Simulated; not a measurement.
Band gap (eV) of solids with layered or chain structures (trigonal Te and TlS are built of chains, the others of layers), at two levels: r²SCAN (plane waves, PAW), and HSE06 (PAW).

| solid | r²SCAN | HSE06 | shift (eV) |
|---|---|---|---|
| 1T (CdI2-type) MgI2 | 4.11 | 4.45 | +0.34 |
| tetradymite Bi2Te3 | 0.52 | 0.64 | +0.12 |
| TlS (I4/mcm, No. 140) | 0.43 | 0.86 | +0.43 |
| 2H MoTe2 | 0.82 | 1.11 | +0.29 |
| trigonal Te | 0.32 | 0.58 | +0.26 |
| hexagonal BN | 4.79 | 5.54 | +0.75 |
| 1T (CdI2-type) SnSe2 | 0.81 | 1.17 | +0.36 |
| litharge PbO | 1.51 | 1.86 | +0.35 |
| TlGaSe2 (C2/c, No. 15) | 1.57 | 1.83 | +0.26 |
| SnSe (Pnma, No. 62) | 0.85 | 0.99 | +0.14 |

The shifts run from +0.12 eV to +0.75 eV, with a median of +0.32 eV.

Of 10 rows, HSE06 is the larger in 10 and the smaller in 0.

Database compounds that came out metallic weren't drawn.

The program's runs of these crystals have no spin polarisation.

Density-functional gaps are differences of (generalised) Kohn–Sham levels.

Levels without +SOC have no spin–orbit coupling; where heavier elements are present it shifts gaps, mostly down, and can invert bands. Cells: r²SCAN at the measured cell for 8 of them, at the measured cell (atoms relaxed with PBEsol) for 2 of them; HSE06 at the measured cell for 8 of them, at the measured cell (atoms relaxed with PBEsol) for 2 of them. The program's density-functional and Hartree–Fock values are scalar-relativistic unless marked +SOC, with PAW data made under PBE.
